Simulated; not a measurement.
For CaCO₃ (R-3c, No. 167), r²SCAN+rVV10 (plane waves, PAW) gives:

lattice parameter a: 4.993 Å
c axis length: 16.805 Å

Q: What does HSE06 (plane waves, PAW) give for the same quantities?

A: 
- lattice constant a: 5.004 Å (rises by 0.2 %)
- lattice parameter c: 17.145 Å (goes up by 2.0 %)

Changes are worked out from the printed values.

Unless a cell is named, each level is at its own relaxed cell (r²SCAN+rVV10 12.10, HSE06 12.39 Å³/atom).

The program's density-functional and Hartree–Fock values are scalar-relativistic unless marked +SOC, with PAW data made under PBE.
